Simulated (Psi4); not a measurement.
**P2H4 (diphosphine): CCSD/DZP (Cartesian functions)**

What is the energy difference between two shapes of P2H4 (diphosphine) at CCSD/DZP (Cartesian functions)? 

Program for the calculation: Psi4 1.11.

### 1 Starting point

P2H4 has 6 atoms, charge 0, and is taken as a singlet. As SMILES, `PP`. Geometry: relaxed at PBE0-D4/def2-TZVP. This is one conformer, not always the lowest.

Bond lengths: P1–P2 2.227 Å, P1–H3 1.422 Å, P1–H4 1.422 Å, P2–H5 1.422 Å, P2–H6 1.422 Å. Angles: P1–P2–H5 93.6°, P1–P2–H6 93.6°, P2–P1–H3 93.6°, P2–P1–H4 93.6°, H5–P2–H6 92.0°, H3–P1–H4 92.0°.

### 2 The energy at CCSD/DZP (Cartesian functions)

The input, h4p2.xyz:

```xyz
6
H4P2
P      0.365100    -1.048800    -0.082300
P     -0.365200     1.049100     0.078100
H     -0.497000    -1.521600     0.945000
H     -0.572100    -1.392900    -1.094900
H      0.502800     1.524600    -0.942900
H      0.566400     1.389600     1.097000
```

The input, h4p2.py:

```python
import psi4

psi4.set_memory(1600000000)
psi4.set_num_threads(1)
psi4.set_output_file('h4p2.out', False)

with open('h4p2.xyz') as f:
    atoms = ''.join(f.readlines()[2:])
molecule = psi4.geometry('0 1\n' + atoms + '')

psi4.set_options({
    'basis': 'DZP',
    'reference': 'rhf',
    'scf_type': 'pk',
    'freeze_core': True,
})

energy_value, wavefunction = psi4.energy('ccsd', return_wfn=True)
print(f'ccsd energy: {energy_value:.10f} Eh')
```

Launch:

```bash
$ python h4p2.py
```

h4p2.out:

```text
Psi4 1.11 release

   => Loading Basis Set <=

    Name: DZP
    Role: ORBITAL
    Keyword: BASIS

         ---------------------------------------------------------
                                   SCF
                              RHF Reference
                        1 Threads,   1525 MiB Core
         ---------------------------------------------------------

  ==> Geometry <==

    Molecular point group: c1
    Full point group: C1

    Geometry (in Angstrom), charge = 0, multiplicity = 1:

       Center              X                  Y                   Z               Mass
    ------------   -----------------  -----------------  -----------------  -----------------
         P            0.365145417507    -1.048936252521    -0.080392464712    30.973761998420
         P           -0.365154582493     1.048963747479     0.080007535288    30.973761998420
         H           -0.496954582493    -1.521736252521     0.946907535288     1.007825032230
         H           -0.572054582493    -1.393036252521    -1.092992464712     1.007825032230
         H            0.502845417507     1.524463747479    -0.940992464712     1.007825032230
         H            0.566445417507     1.389463747479     1.098907535288     1.007825032230

  Running in c1 symmetry.

  Rotational constants: A =      2.15258  B =      0.19476  C =      0.19342 [cm^-1]
  Rotational constants: A =  64532.86850  B =   5838.88252  C =   5798.62070 [MHz]
  Nuclear repulsion =   88.619053933149516

  Charge       = 0
  Multiplicity = 1
  Electrons    = 34
  Nalpha       = 17
  Nbeta        = 17

  ==> Algorithm <==

  SCF Algorithm Type is PK.
  DIIS enabled.
  MOM disabled.
  Fractional occupation disabled.
  Guess Type is SAD.
  Energy threshold   = 1.00e-08
  Density threshold  = 1.00e-08
  Integral threshold = 1.00e-12

  ==> Primary Basis <==

  Basis Set: DZP
    Blend: DZP
    Number of shells: 34
    Number of basis functions: 68
    Number of Cartesian functions: 68
    Spherical Harmonics?: false
    Max angular momentum: 2

  ==> Integral Setup <==

  Using in-core PK algorithm.
   Calculation information:
      Number of atoms:                   6
      Number of AO shells:              34
      Number of primitives:             62
      Number of atomic orbitals:        68
      Number of basis functions:        68

      Integral cutoff                 1.00e-12
      Number of threads:                 1

  Performing in-core PK
  Using 5506062 doubles for integral storage.
  We computed 156783 shell quartets total.
  Whereas there are 177310 unique shell quartets.

  ==> DiskJK: Disk-Based J/K Matrices <==

    J tasked:                  Yes
    K tasked:                  Yes
    wK tasked:                  No
    Memory [MiB]:             1144
    Schwarz Cutoff:          1E-12

  Minimum eigenvalue in the overlap matrix is 1.2377444171E-03.
  Reciprocal condition number of the overlap matrix is 2.3608685578E-04.
    Using symmetric orthogonalization.

  ==> Pre-Iterations <==

  SCF Guess: Superposition of Atomic Densities via on-the-fly atomic UHF (no occupation information).

   -------------------------
    Irrep   Nso     Nmo
   -------------------------
     A         68      68
   -------------------------
    Total      68      68
   -------------------------

  ==> Iterations <==

                        Total Energy        Delta E     RMS |[F,P]|

   @RHF iter SAD:  -683.17882844196447   -6.83179e+02   0.00000e+00
   @RHF iter   1:  -683.71643202696964   -5.37604e-01   3.44927e-03 ADIIS/DIIS
   @RHF iter   2:  -683.75141758032487   -3.49856e-02   8.99735e-04 ADIIS/DIIS
   @RHF iter   3:  -683.75406478702655   -2.64721e-03   2.67296e-04 ADIIS/DIIS
   @RHF iter   4:  -683.75458397601960   -5.19189e-04   4.71967e-05 DIIS
   @RHF iter   5:  -683.75459851911580   -1.45431e-05   9.90325e-06 DIIS
   @RHF iter   6:  -683.75459925310406   -7.33988e-07   2.15977e-06 DIIS
   @RHF iter   7:  -683.75459929123940   -3.81353e-08   5.17710e-07 DIIS
   @RHF iter   8:  -683.75459929343822   -2.19882e-09   7.95797e-08 DIIS
   @RHF iter   9:  -683.75459929349415   -5.59339e-11   9.59061e-09 DIIS
  Energy and wave function converged.

  ==> Post-Iterations <==

    Orbital Energies [Eh]
    ---------------------

    Doubly Occupied:

       1A    -79.953788     2A    -79.953781     3A     -7.497001
       4A     -7.496872     5A     -5.389046     6A     -5.388780
       7A     -5.388749     8A     -5.388731     9A     -5.387542
      10A     -5.387469    11A     -0.909824    12A     -0.781530
      13A     -0.553611    14A     -0.498650    15A     -0.459671
      16A     -0.449450    17A     -0.341067

    Virtual:

      18A      0.132006    19A      0.165863    20A      0.176746
      21A      0.201494    22A      0.270179    23A      0.515509
      24A      0.573651    25A      0.607663    26A      0.612890
      27A      0.637728    28A      0.661566    29A      0.789513
      30A      0.794529    31A      0.862790    32A      0.917513
      33A      0.919675    34A      0.943136    35A      0.948470
      36A      0.970394    37A      0.999954    38A      1.089967
      39A      1.104357    40A      1.197169    41A      1.268724
      42A      1.439139    43A      1.451351    44A      1.483731
      45A      2.101454    46A      2.111084    47A      2.142504
      48A      2.157731    49A      2.221109    50A      2.281899
      51A      2.299357    52A      2.304715    53A      2.823918
      54A      2.824124    55A      2.890048    56A      2.907133
      57A      4.013265    58A      4.097249    59A      5.077442
      60A      5.328388    61A      5.353413    62A      5.427875
      63A      5.443614    64A      5.449185    65A     12.228387
      66A     12.504318    67A    177.846230    68A    178.195290

    Final Occupation by Irrep:
              A
    DOCC [    17 ]
    NA   [    17 ]
    NB   [    17 ]

  @RHF Final Energy:  -683.75459929349415

   => Energetics <=

    Nuclear Repulsion Energy =             88.6190539331495160
    One-Electron Energy =               -1122.2961846932212211
    Two-Electron Energy =                 349.9225314665776523
    Total Energy =                       -683.7545992934941523

Computation Completed

Properties will be evaluated at   0.000000,   0.000000,   0.000000 [a0]

Properties computed using the SCF density matrix

 Multipole Moments:

 ------------------------------------------------------------------------------------
     Multipole            Electronic (a.u.)      Nuclear  (a.u.)        Total (a.u.)
 ------------------------------------------------------------------------------------

 L = 1.  Multiply by 2.5417464519 to convert [e a0] to [Debye]
 Dipole X            :         -0.0001905            0.0002725            0.0000820
 Dipole Y            :          0.0007648           -0.0008175           -0.0000526
 Dipole Z            :         -0.0100646            0.0114446            0.0013799
 Magnitude           :                                                    0.0013834

 ------------------------------------------------------------------------------------

	total time  =          1 seconds =       0.02 minutes
 MINTS: Wrapper to libmints.

   Calculation information:
      Number of threads:                 1
      Number of atoms:                   6
      Number of AO shells:              34
      Number of SO shells:              34
      Number of primitives:             62
      Number of atomic orbitals:        68
      Number of basis functions:        68

      Number of irreps:                  1
      Integral cutoff                 1.00e-12
      Number of functions per irrep: [  68 ]

 OEINTS: Overlap, kinetic, potential, dipole, and quadrupole integrals
         stored in file 35.

      Computing two-electron integrals...done
      Computed 2371912 non-zero two-electron integrals.
        Stored in file 33.

	Wfn Parameters:
	--------------------
	Wavefunction         = CCSD
	Number of irreps     = 1
	Number of MOs        = 68
	Number of active MOs = 58
	AO-Basis             = NONE
	Semicanonical        = false
	Reference            = RHF
	Print Level          = 1

	IRREP	# MOs	# FZDC	# DOCC	# SOCC	# VIRT	# FZVR
	-----	-----	------	------	------	------	------
	 A	   68	    10	    7	    0	    51	    0
	Transforming integrals...
	IWL integrals will be deleted.
	(OO|OO)...
	Presorting SO-basis two-electron integrals.
	Sorting File: SO Ints (nn|nn) nbuckets = 1
	Constructing frozen core operators
	Starting first half-transformation.
	Sorting half-transformed integrals.
	First half integral transformation complete.
	Starting second half-transformation.
	Two-electron integral transformation complete.
	(OO|OV)...
	Starting second half-transformation.
	Two-electron integral transformation complete.
	(OO|VV)...
	Starting second half-transformation.
	Two-electron integral transformation complete.
	(OV|OO)...
	Starting first half-transformation.
	Sorting half-transformed integrals.
	First half integral transformation complete.
	Starting second half-transformation.
	Two-electron integral transformation complete.
	(OV|OV)...
	Starting second half-transformation.
	Two-electron integral transformation complete.
	(OV|VV)...
	Starting second half-transformation.
	Two-electron integral transformation complete.
	(VV|OO)...
	Starting first half-transformation.
	Sorting half-transformed integrals.
	First half integral transformation complete.
	Starting second half-transformation.
	Two-electron integral transformation complete.
	(VV|OV)...
	Starting second half-transformation.
	Two-electron integral transformation complete.
	(VV|VV)...
	Starting second half-transformation.
	Two-electron integral transformation complete.
	Frozen core energy     =   -738.87286825044157

	Size of irrep 0 of <ab|cd> integrals:      6.765 (MW) /     54.122 (MB)
	Total:                                     6.765 (MW) /     54.122 (MB)

	Size of irrep 0 of <ia|bc> integrals:      0.929 (MW) /      7.428 (MB)
	Total:                                     0.929 (MW) /      7.428 (MB)

	Size of irrep 0 of tijab amplitudes:       0.127 (MW) /      1.020 (MB)
	Total:                                     0.127 (MW) /      1.020 (MB)

	Nuclear Rep. energy          =     88.61905393314952
	SCF energy                   =   -683.75459929349415
	One-electron energy          =    -59.01396526221140
	Two-electron energy          =     25.51318028600948
	Reference energy             =   -683.75459929349404

	total time  =          2 seconds =       0.03 minutes
            **************************
            *                        *
            *        CCENERGY        *
            *                        *
            **************************

    Nuclear Rep. energy (wfn)     =   88.619053933149516
    SCF energy          (wfn)     = -683.754599293494152
    Reference energy    (file100) = -683.754599293494039

    Input parameters:
    -----------------
    Wave function   =     CCSD
    Reference wfn   =     RHF
    Brueckner       =     No
    Memory (Mbytes) =     1600.0
    Maxiter         =     50
    R_Convergence   =     1.0e-07
    E_Convergence   =     1.0e-06
    Restart         =     Yes
    DIIS            =     Yes
    AO Basis        =     NONE
    ABCD            =     NEW
    Cache Level     =     2
    Cache Type      =     LOW
    Print Level     =     1
    Num. of threads =     1
    # Amps to Print =     10
    Print MP2 Amps? =     No
    Analyze T2 Amps =     No
    Print Pair Ener =     No
    Local CC        =     No
    SCS-MP2         =     False
    SCSN-MP2        =     False
    SCS-CCSD        =     False

MP2 correlation energy -0.2359595118688455
                Solving CC Amplitude Equations
                ------------------------------
  Iter             Energy              RMS        T1Diag      D1Diag    New D1Diag    D2Diag
  ----     ---------------------    ---------   ----------  ----------  ----------   --------
     0        -0.235959511868846    0.000e+00    0.000000    0.000000    0.000000    0.126693
     1        -0.265930163896563    6.457e-02    0.007249    0.015165    0.015165    0.147705
     2        -0.277852511576007    2.374e-02    0.010044    0.021499    0.021499    0.161979
     3        -0.278380387884471    5.794e-03    0.010981    0.023926    0.023926    0.164461
     4        -0.278418961033451    2.194e-03    0.011323    0.024876    0.024876    0.165612
     5        -0.278418145501368    7.084e-04    0.011465    0.025304    0.025304    0.165816
     6        -0.278414693178326    2.102e-04    0.011509    0.025432    0.025432    0.165857
     7        -0.278416686441169    5.950e-05    0.011519    0.025467    0.025467    0.165870
     8        -0.278416691664610    1.678e-05    0.011520    0.025474    0.025474    0.165872
     9        -0.278416386065898    4.704e-06    0.011520    0.025475    0.025475    0.165873
    10        -0.278416410699339    1.549e-06    0.011520    0.025475    0.025475    0.165873
    11        -0.278416435714885    4.868e-07    0.011520    0.025475    0.025475    0.165873
    12        -0.278416453404679    1.353e-07    0.011520    0.025475    0.025475    0.165873
    13        -0.278416453801668    4.195e-08    0.011520    0.025475    0.025475    0.165873

    Iterations converged.

    Largest TIA Amplitudes:
              6   3         0.0177483755
              5   0         0.0146236051
              2   2        -0.0129650390
              6  12        -0.0107156952
              1   4         0.0094086332
              4  23         0.0085748832
              5   4         0.0084668064
              6   9         0.0083803131
              4  16        -0.0077818370
              3   1         0.0076521728

    Largest TIjAb Amplitudes:
      6   6   0   0        -0.0711215607
      4   4   0   0        -0.0413116912
      5   5   1   1        -0.0371295373
      3   3   2   2        -0.0338608483
      4   6   0   0         0.0330979276
      6   4   0   0         0.0330979276
      6   6   1   1        -0.0315096605
      2   2   2   2        -0.0281698603
      5   6   1   2         0.0274959961
      6   5   2   1         0.0274959961

    SCF energy       (wfn)                    = -683.754599293494152
    Reference energy (file100)                = -683.754599293494039

    Opposite-spin MP2 correlation energy      =   -0.193593895380529
    Same-spin MP2 correlation energy          =   -0.042365616488316
    Singles MP2 correlation energy            =   -0.000000000000000
    MP2 correlation energy                    =   -0.235959511868846
      * MP2 total energy                      = -683.990558805362866

    Opposite-spin CCSD correlation energy     =   -0.236067354149298
    Same-spin CCSD correlation energy         =   -0.042349099652370
    Singles CCSD correlation energy           =    0.000000000000000
    CCSD correlation energy                   =   -0.278416453801668
      * CCSD total energy                     = -684.033015747295735
```

Standard output:

```text
ccsd energy: -684.0330157473 Eh
```

It took 9.6 s on 1 thread of AMD EPYC 7R43 (Zen 3), shared host; peak memory 0.32 GiB.

[end of part 1 of 2]
